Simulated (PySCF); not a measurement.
Stepwise substitution at one centre (Si Cl-SH). Isolated molecules, 0 K electronic values unless said otherwise. One relaxed conformer stands for each flexible species; it need not be the lowest. Strings in code marks are SMILES.

The HOMO from two functionals at the same geometries (r2SCAN-D4/def2-TZVP), both in PySCF: PBE-D3(BJ)/def2-TZVP and r2SCAN-D4/def2-TZVP. 

```csv
species,PBE-D3(BJ)/def2-TZVP (eV),r2SCAN-D4/def2-TZVP (eV)
0 of 4 Cl replaced by SH (`Cl[Si](Cl)(Cl)Cl`),-8.10,-8.50
1 of 4 Cl replaced by SH,-6.92,-7.24
"2 of 4 Cl replaced by SH (`S[Si](S)(Cl)Cl` (H–S–Si–Cl torsion 53°, Cl–Si–S–H torsion -53°))",-6.46,-6.77
3 of 4 Cl replaced by SH,-6.33,-6.63
4 of 4 Cl replaced by SH,-6.11,-6.40
```

Over these rows, the whole series from 0 to 4 Cl replaced, with no instability flagged (it was tested for open shells, ions and some series alone), PBE minus r2SCAN-D4: mean +0.32 eV, from +0.29 eV to +0.39 eV.
